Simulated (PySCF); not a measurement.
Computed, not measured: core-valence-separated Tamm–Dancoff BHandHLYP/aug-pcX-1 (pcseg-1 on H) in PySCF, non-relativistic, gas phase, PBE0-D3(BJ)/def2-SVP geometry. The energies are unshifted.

Main lines of an unknown, eV (oscillator strength): C K: 283.6 (0.049), 283.8 (0.060), 284.4 (0.061), 284.5 (0.069), 285.7 (0.014); O K: 532.9 (0.032), 536.4 (0.008), 536.6 (0.011). Listed: the first five lines at most of each edge with a tenth or more of its strongest line's intensity; roots within 0.03 eV on the same or equivalent atoms are summed. Only the lowest roots were sought, and the top ones are left out.

Question: Which candidate gives them?
A. `Cc1ccco1`
B. `C=C/C=C/C=O`
C. `O=C1C=CCC1`
D. `C#CC1COC1`

Answer: A. 

- `Cc1ccco1`: C K: 283.6 (0.049), 283.8 (0.060), 284.4 (0.061), 284.5 (0.069), 285.7 (0.014); O K: 532.9 (0.032), 536.4 (0.008), 536.6 (0.011). First C line listed at 283.6 eV, hole on the aromatic CH carbon (1s→π*); first O line listed at 532.9 eV, hole on the furan-type oxygen.
- `O=C1C=CCC1`: C K: 282.2 (0.066), 282.5 (0.045), 283.5 (0.075), 285.8 (0.019), 285.8 (0.014); O K: 528.5 (0.046). First C line listed at 282.2 eV, hole on the alkene CH carbon (1s→π*); first O line listed at 528.5 eV, hole on the ketone oxygen (1s→π*).
- `C=C/C=C/C=O`: C K: 282.0 (0.058), 282.2 (0.045), 282.2 (0.054), 282.6 (0.051), 283.2 (0.071); O K: 528.1 (0.048). First C line listed at 282.0 eV, hole on the terminal =CH2 carbon (1s→π*); first O line listed at 528.1 eV, hole on the aldehyde oxygen (1s→π*).
- `C#CC1COC1`: C K: 283.5 (0.065), 283.7 (0.047), 283.7 (0.116), 286.3 (0.018), 286.4 (0.016); O K: 533.0 (0.010), 533.5 (0.033), 533.9 (0.004), 535.0 (0.018), 535.2 (0.006). First C line listed at 283.5 eV, hole on the terminal alkyne carbon (1s→π*); first O line listed at 533.0 eV, hole on the cyclic ether oxygen.

One conformer each; other structures than these candidates weren't tested.

Time and hardware: 4 timed runs behind this (inputs of 12 atoms) took 27 to 49 s of wall time each, on one thread (processor not recorded).
